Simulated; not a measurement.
Program: an electronic-structure code.

Input:

```yaml
crystal:
  periodic: [false, false, false]
  atoms:
    - { symbol: C, position_ang: [-1.262887, 0.617085, -1.475846] }
    - { symbol: C, position_ang: [-0.289993, 0.351329, -0.568598] }
    - { symbol: C, position_ang: [0.484019, 0.113324, 0.372367] }
    - { symbol: C, position_ang: [1.521745, -0.302067, 1.333936] }
    - { symbol: H, position_ang: [-2.277482, 0.780529, -1.14426] }
    - { symbol: H, position_ang: [-1.129427, 0.824562, -2.587699] }
    - { symbol: H, position_ang: [1.777747, -1.374751, 1.425391] }
    - { symbol: H, position_ang: [2.3738, 0.343213, 0.973056] }
    - { symbol: H, position_ang: [1.412993, 0.029358, 2.394931] }
magnetization:
  spin_polarized: true
  initial_magnetization: 1
basis:
  gaussian: { orbitals: "6-31G" }
hamiltonian:
  xc: pbe0
md:
  timestep: 0.25
  n_steps: 25
  ensemble: nvt_langevin
  initial_velocities: maxwell_boltzmann
  seed: 586043
```

Run as:

```bash
$ dft run input.yaml --threads 1 --pin off --max-ram 2048MiB --backend cpu --events-out ev --progress --plain --runs-dir out
```

Problem. Does this input run?

Solution. The input was rejected before any iteration.

```
Error: invalid value for `md.temperature`: is required — the nvt_* ensembles, npt_langevin and the maxwell_boltzmann velocity draw need a target temperature in K
```

Timing: the PBE0/6-31G dynamics run behind this (9 atoms in its input) lasted 0.02 s of wall time on one thread of Intel Xeon 6975P-C (Granite Rapids). The host was shared, and the program was a development build.
